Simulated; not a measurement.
# Nudged elastic band run: H₉NSi₂

Input file:

```yaml
crystal:
  periodic: [false, false, false]
  atoms:
    - { symbol: Si, position_ang: [0.37363, 0.091046, 0.096803] }
    - { symbol: Si, position_ang: [0.411628, 0.057231, 2.449639] }
    - { symbol: H, position_ang: [-0.956081, -0.158291, 3.011898] }
    - { symbol: H, position_ang: [1.296379, -1.022549, 2.982463] }
    - { symbol: H, position_ang: [0.906616, 1.357947, 2.993869] }
    - { symbol: H, position_ang: [1.774773, 0.263666, -0.385164] }
    - { symbol: "N", position_ang: [-0.575238, 1.34147, -0.658849] }
    - { symbol: H, position_ang: [-1.579673, 1.318979, -0.522943] }
    - { symbol: H, position_ang: [-0.241196, 2.295776, -0.574887] }
    - { symbol: H, position_ang: [-0.145022, -1.222384, -0.384066] }
    - { symbol: H, position_ang: [-3.615987, -0.160157, 0.536283] }
    - { symbol: H, position_ang: [-3.166128, -0.033232, 1.113055] }
basis:
  gaussian: { orbitals: "6-31G*" }
hamiltonian:
  xc: r2scan
  dispersion: d4
neb:
  order_check: false
  images: 7
  f_tol: 0.5
  max_iterations: 60
  final_atoms:
    - { symbol: Si, position_ang: [-0.34111802, -0.34839257, -0.98414395] }
    - { symbol: Si, position_ang: [-0.51350102, 0.49049144, 3.06738551] }
    - { symbol: H, position_ang: [-0.51070493, 0.25340322, 4.54299712] }
    - { symbol: H, position_ang: [0.3178867, -0.56330695, 2.43303338] }
    - { symbol: H, position_ang: [0.05866481, 1.84265731, 2.83133114] }
    - { symbol: H, position_ang: [0.91915178, -1.02051945, -0.56849145] }
    - { symbol: "N", position_ang: [-0.53285666, 1.08326534, -0.00944966] }
    - { symbol: H, position_ang: [-1.42642495, 1.56131182, -0.05864214] }
    - { symbol: H, position_ang: [0.21522663, 1.76879895, -0.01980321] }
    - { symbol: H, position_ang: [-0.26321187, -0.13839008, -2.46592045] }
    - { symbol: H, position_ang: [-1.51616666, -1.22006177, -0.71251369] }
    - { symbol: H, position_ang: [-1.92324482, 0.42024473, 2.60231841] }
  initial_path:
    images:
      - { positions_ang: [[0.37363, 0.091046, 0.096803], [0.411628, 0.057231, 2.449639], [-0.956081, -0.158291, 3.011898], [1.296379, -1.022549, 2.982463], [0.906616, 1.357947, 2.993869], [1.774773, 0.263666, -0.385164], [-0.575238, 1.34147, -0.658849], [-1.579673, 1.318979, -0.522943], [-0.241196, 2.295776, -0.574887], [-0.145022, -1.222384, -0.384066], [-3.615987, -0.160157, 0.536283], [-3.166128, -0.033232, 1.113055]] }
      - { positions_ang: [[0.2777516, 0.06647657, 0.07204571], [0.31144671, 0.04376416, 2.47914623], [-1.04281806, -0.2164836, 3.02575896], [1.22656466, -1.00135202, 2.9995546], [0.76257265, 1.35469566, 3.00714482], [1.67180411, 0.19275718, -0.41374734], [-0.64652961, 1.37660104, -0.64603966], [-1.65554338, 1.34765504, -0.61267016], [-0.26423719, 2.32140952, -0.6027041], [-0.28644666, -1.2155952, -0.40751939], [-3.13086269, -0.11809858, 0.54376369], [-2.74000115, -0.02232776, 1.21336763]] }
      - { positions_ang: [[0.1818732, 0.04190713, 0.04728842], [0.21126543, 0.03029731, 2.50865347], [-1.12955512, -0.27467621, 3.03961993], [1.15675033, -0.98015504, 3.01664621], [0.6185293, 1.35144431, 3.02042063], [1.56883522, 0.12184837, -0.44233068], [-0.71782121, 1.41173209, -0.63323032], [-1.73141376, 1.37633109, -0.70239733], [-0.28727838, 2.34704304, -0.63052119], [-0.42787131, -1.2088064, -0.43097277], [-2.64573838, -0.07604016, 0.55124438], [-2.31387431, -0.01142352, 1.31368026]] }
      - { positions_ang: [[0.0859948, 0.0173377, 0.02253113], [0.11108414, 0.01683047, 2.5381607], [-1.21629218, -0.33286881, 3.05348089], [1.08693599, -0.95895806, 3.03373781], [0.47448595, 1.34819297, 3.03369645], [1.46586633, 0.05093955, -0.47091402], [-0.78911282, 1.44686313, -0.62042099], [-1.80728414, 1.40500713, -0.79212449], [-0.31031957, 2.37267656, -0.65833829], [-0.56929597, -1.2020176, -0.45442616], [-2.16061406, -0.03398175, 0.55872507], [-1.88774746, -0.00051928, 1.41399289]] }
      - { positions_ang: [[-0.00988361, -0.00723174, -0.00222616], [0.01090285, 0.00336363, 2.56766793], [-1.30302924, -0.39106142, 3.06734186], [1.01712165, -0.93776109, 3.05082941], [0.33044259, 1.34494162, 3.04697227], [1.36289744, -0.01996926, -0.49949736], [-0.86040442, 1.48199417, -0.60761165], [-1.88315453, 1.43368317, -0.88185165], [-0.33336075, 2.39831008, -0.68615538], [-0.71072063, -1.1952288, -0.47787954], [-1.67548975, 0.00807667, 0.56620576], [-1.46162062, 0.01038496, 1.51430552]] }
      - { positions_ang: [[-0.09269221, -0.09252195, -0.24770561], [-0.12019811, 0.12514558, 2.69259732], [-1.10494816, -0.22994526, 3.43625567], [0.84231291, -0.84414755, 2.8963804], [0.26249815, 1.46937054, 2.99306199], [1.25196102, -0.27010681, -0.51674588], [-0.77851748, 1.38231197, -0.45807115], [-1.76897213, 1.46559033, -0.67604928], [-0.19621391, 2.2409323, -0.51956734], [-0.59884344, -0.93101912, -0.97488977], [-1.63565898, -0.29895794, 0.2465259], [-1.57702667, 0.1128499, 1.78630874]] }
      - { positions_ang: [[-0.17550081, -0.17781215, -0.49318506], [-0.25129908, 0.24692753, 2.81752672], [-0.90686708, -0.0688291, 3.80516949], [0.66750418, -0.75053402, 2.7419314], [0.1945537, 1.59379946, 2.9391517], [1.14102461, -0.52024436, -0.5339944], [-0.69663054, 1.28262976, -0.30853066], [-1.65478974, 1.4974975, -0.4702469], [-0.05906706, 2.08355452, -0.3529793], [-0.48696625, -0.66680944, -1.4719], [-1.5958282, -0.60599255, -0.07315396], [-1.69243272, 0.21531485, 2.05831197]] }
      - { positions_ang: [[-0.25830942, -0.26310236, -0.73866451], [-0.38240005, 0.36870948, 2.94245611], [-0.708786, 0.09228706, 4.1740833], [0.49269544, -0.65692049, 2.58748239], [0.12660925, 1.71822838, 2.88524142], [1.03008819, -0.7703819, -0.55124293], [-0.6147436, 1.18294755, -0.15899016], [-1.54060734, 1.52940466, -0.26444452], [0.07807979, 1.92617674, -0.18639125], [-0.37508906, -0.40259976, -1.96891022], [-1.55599743, -0.91302716, -0.39283383], [-1.80783877, 0.31777979, 2.33031519]] }
      - { positions_ang: [[-0.34111802, -0.34839257, -0.98414395], [-0.51350102, 0.49049144, 3.06738551], [-0.51070493, 0.25340322, 4.54299712], [0.3178867, -0.56330695, 2.43303338], [0.05866481, 1.84265731, 2.83133114], [0.91915178, -1.02051945, -0.56849145], [-0.53285666, 1.08326534, -0.00944966], [-1.42642495, 1.56131182, -0.05864214], [0.21522663, 1.76879895, -0.01980321], [-0.26321187, -0.13839008, -2.46592045], [-1.51616666, -1.22006177, -0.71251369], [-1.92324482, 0.42024473, 2.60231841]] }
```

Run as:

```bash
$ dft run input.yaml --threads 1 --pin off --max-ram 2048MiB --backend cpu --events-out ev --progress --plain --runs-dir out
```

Output, in part (warnings, iteration lines, the closing report on the highest movable image, with atoms numbered from 0):

```
NEB end point (image 0): max|allowed force component| = 9.834e-3 eV/Å (the criterion of neb.relax_end_points is 1.000e-1)
NEB end point (image 8): max|allowed force component| = 2.941e-2 eV/Å (the criterion of neb.relax_end_points is 1.000e-1)
NEB iter   1: max|band force component| = 1.260e1 eV/Å  barrier→ = 7.6771 eV  barrier← = 7.9524 eV  Δτ_max = 0.2000 Å  (248 SCF iters)
NEB iter   2: max|band force component| = 5.488e0 eV/Å  barrier→ = 4.1257 eV  barrier← = 4.4010 eV  Δτ_max = 0.2000 Å  (193 SCF iters)
NEB iter   3: max|band force component| = 2.948e0 eV/Å  barrier→ = 2.6930 eV  barrier← = 2.9683 eV  Δτ_max = 0.2000 Å  (191 SCF iters)
NEB iter   4: max|band force component| = 1.375e0 eV/Å  barrier→ = 3.2952 eV  barrier← = 3.5704 eV  Δτ_max = 0.2000 Å  (191 SCF iters)
NEB iter   5: max|band force component| = 1.430e0 eV/Å  barrier→ = 3.5077 eV  barrier← = 3.7829 eV  Δτ_max = 0.1033 Å  (189 SCF iters)
NEB iter   6: max|band force component| = 1.591e0 eV/Å  barrier→ = 3.0518 eV  barrier← = 3.3271 eV  Δτ_max = 0.0999 Å  (188 SCF iters)
NEB iter   7: max|band force component| = 2.097e0 eV/Å  barrier→ = 2.5577 eV  barrier← = 2.8330 eV  Δτ_max = 0.1008 Å  (187 SCF iters)
NEB iter   8: max|band force component| = 2.116e0 eV/Å  barrier→ = 2.1502 eV  barrier← = 2.4255 eV  Δτ_max = 0.1007 Å  (187 SCF iters)
NEB iter   9: max|band force component| = 1.663e0 eV/Å  barrier→ = 2.4005 eV  barrier← = 2.6758 eV  Δτ_max = 0.1004 Å  (186 SCF iters)
NEB iter  10: max|band force component| = 1.235e0 eV/Å  barrier→ = 2.7610 eV  barrier← = 3.0363 eV  Δτ_max = 0.1045 Å  (185 SCF iters)
NEB iter  11: max|band force component| = 6.310e-1 eV/Å  barrier→ = 2.9517 eV  barrier← = 3.2269 eV  Δτ_max = 0.2000 Å  (182 SCF iters)
NEB iter  12: max|band force component| = 2.902e0 eV/Å  barrier→ = 3.2714 eV  barrier← = 3.5467 eV  Δτ_max = 0.1014 Å  (189 SCF iters)
NEB iter  13: max|band force component| = 7.616e-1 eV/Å  barrier→ = 3.1305 eV  barrier← = 3.4058 eV  Δτ_max = 0.2000 Å  (180 SCF iters)
NEB iter  14: max|band force component| = 1.904e0 eV/Å  barrier→ = 3.0112 eV  barrier← = 3.2865 eV  Δτ_max = 0.1006 Å  (180 SCF iters)
NEB iter  15: max|band force component| = 1.943e0 eV/Å  barrier→ = 2.6058 eV  barrier← = 2.8810 eV  Δτ_max = 0.1007 Å  (177 SCF iters)
NEB iter  16: max|band force component| = 1.558e0 eV/Å  barrier→ = 2.2140 eV  barrier← = 2.4893 eV  Δτ_max = 0.2000 Å  (183 SCF iters)
NEB iter  17: max|band force component| = 1.278e0 eV/Å  barrier→ = 1.6981 eV  barrier← = 1.9734 eV  Δτ_max = 0.1990 Å  (185 SCF iters)
NEB iter  18: max|band force component| = 5.197e-1 eV/Å  barrier→ = 1.3178 eV  barrier← = 1.5931 eV  Δτ_max = 0.1981 Å  (181 SCF iters)
NEB iter  19: max|band force component| = 1.121e0 eV/Å  barrier→ = 1.3126 eV  barrier← = 1.5879 eV  Δτ_max = 0.1004 Å  (179 SCF iters)
NEB iter  20: max|band force component| = 5.789e-1 eV/Å  barrier→ = 1.3386 eV  barrier← = 1.6139 eV  Δτ_max = 0.0999 Å  (180 SCF iters)
NEB iter  21: max|band force component| = 1.087e0 eV/Å  barrier→ = 1.3598 eV  barrier← = 1.6351 eV  CI = image 2  Δτ_max = 0.1000 Å  (179 SCF iters)
NEB iter  22: max|band force component| = 1.164e0 eV/Å  barrier→ = 1.3834 eV  barrier← = 1.6587 eV  CI = image 2  Δτ_max = 0.1994 Å  (178 SCF iters)
NEB iter  23: max|band force component| = 1.531e0 eV/Å  barrier→ = 1.3322 eV  barrier← = 1.6074 eV  CI = image 2  Δτ_max = 0.1991 Å  (180 SCF iters)
NEB iter  24: max|band force component| = 1.894e0 eV/Å  barrier→ = 1.4518 eV  barrier← = 1.7271 eV  CI = image 2  Δτ_max = 0.1992 Å  (183 SCF iters)
NEB iter  25: max|band force component| = 1.988e0 eV/Å  barrier→ = 1.7447 eV  barrier← = 2.0199 eV  CI = image 2  Δτ_max = 0.1983 Å  (183 SCF iters)
NEB iter  26: max|band force component| = 1.580e0 eV/Å  barrier→ = 2.5092 eV  barrier← = 2.7845 eV  CI = image 2  Δτ_max = 0.1964 Å  (185 SCF iters)
NEB iter  27: max|band force component| = 9.266e-1 eV/Å  barrier→ = 2.5132 eV  barrier← = 2.7884 eV  CI = image 2  Δτ_max = 0.2000 Å  (182 SCF iters)
NEB iter  28: max|band force component| = 6.363e-1 eV/Å  barrier→ = 2.5515 eV  barrier← = 2.8268 eV  CI = image 2  Δτ_max = 0.2000 Å  (182 SCF iters)
NEB iter  29: max|band force component| = 2.951e-1 eV/Å  barrier→ = 2.5941 eV  barrier← = 2.8694 eV  CI = image 2  Δτ_max = 0.0000 Å  (359 SCF iters)
Total energy: -17385.24662725 eV, -638.8960294082 hartree
Atom 0 at    -0.394158     0.212061     0.097439 Å, force    -0.123624     0.272374    -0.015822 eV/Å
Atom 1 at    -0.043887    -0.198578     2.719247 Å, force    -0.024584     0.018182    -0.278469 eV/Å
Atom 2 at    -1.046800    -0.746112     3.691574 Å, force     0.059602    -0.003679    -0.063172 eV/Å
Atom 3 at     1.120094    -1.126705     2.619492 Å, force    -0.023071    -0.005571     0.041089 eV/Å
Atom 4 at     0.431045     1.114017     3.242054 Å, force     0.003243     0.010748    -0.011093 eV/Å
Atom 5 at     1.069780     0.577077     0.218826 Å, force     0.024291     0.008287    -0.083435 eV/Å
Atom 6 at    -0.869148     1.584985    -0.849057 Å, force     0.296042    -0.317464    -0.008408 eV/Å
Atom 7 at    -1.746577     1.666532    -1.350098 Å, force    -0.092827    -0.115654     0.158696 eV/Å
Atom 8 at    -0.118358     2.059460    -1.340536 Å, force     0.069158     0.153365     0.086044 eV/Å
Atom 9 at    -0.465280    -1.221477    -0.301860 Å, force    -0.012859     0.013591     0.101929 eV/Å
Atom 10 at    -2.069540     0.144279     0.534859 Å, force     0.039724    -0.056506     0.002466 eV/Å
Atom 11 at    -1.383470     0.063963     1.376159 Å, force    -0.215096     0.022327     0.070174 eV/Å
Dipole moment:    -0.095001     0.130918    -0.305839 e Å
```

It converged. The threshold of 0.5 eV/Å is loose, so the images may lie well off the minimum-energy path. Neighbouring images differ by up to 2.4 eV, so the band resolves the path poorly. The order of the point at the top wasn't checked. The orbitals stay closed-shell, which can raise the energy where a bond breaks towards radicals; this wasn't checked here.

Final band (atoms are numbered from 1 in the order of the input):

```json
{"image": "0", "path coordinate (Å)": "0.00", "energy (eV)": "0.00", "Si1–Si2 (Å)": "2.35", "H11–H12 (Å)": "0.74", "Si1–H11 (Å)": "4.02"}
{"image": "1", "path coordinate (Å)": "1.69", "energy (eV)": "0.20", "Si1–Si2 (Å)": "2.37", "H11–H12 (Å)": "0.74", "Si1–H11 (Å)": "2.89"}
{"image": "2", "path coordinate (Å)": "3.39", "energy (eV)": "2.59", "Si1–Si2 (Å)": "2.68", "H11–H12 (Å)": "1.09", "Si1–H11 (Å)": "1.73"}
{"image": "3", "path coordinate (Å)": "4.93", "energy (eV)": "0.26", "Si1–Si2 (Å)": "3.41", "H11–H12 (Å)": "1.94", "Si1–H11 (Å)": "1.49"}
{"image": "4", "path coordinate (Å)": "6.47", "energy (eV)": "-0.14", "Si1–Si2 (Å)": "4.11", "H11–H12 (Å)": "2.67", "Si1–H11 (Å)": "1.49"}
{"image": "5", "path coordinate (Å)": "8.02", "energy (eV)": "-0.17", "Si1–Si2 (Å)": "4.29", "H11–H12 (Å)": "2.87", "Si1–H11 (Å)": "1.50"}
{"image": "6", "path coordinate (Å)": "9.57", "energy (eV)": "-0.18", "Si1–Si2 (Å)": "4.29", "H11–H12 (Å)": "3.08", "Si1–H11 (Å)": "1.49"}
{"image": "7", "path coordinate (Å)": "11.12", "energy (eV)": "-0.21", "Si1–Si2 (Å)": "4.23", "H11–H12 (Å)": "3.23", "Si1–H11 (Å)": "1.49"}
{"image": "8", "path coordinate (Å)": "12.66", "energy (eV)": "-0.28", "Si1–Si2 (Å)": "4.14", "H11–H12 (Å)": "3.72", "Si1–H11 (Å)": "1.49"}
```

Time of the run: 5.3 min on 1 thread of AMD EPYC 9R45 96-Core Processor (Zen 5), on a shared host, peak memory 0.15 GiB.
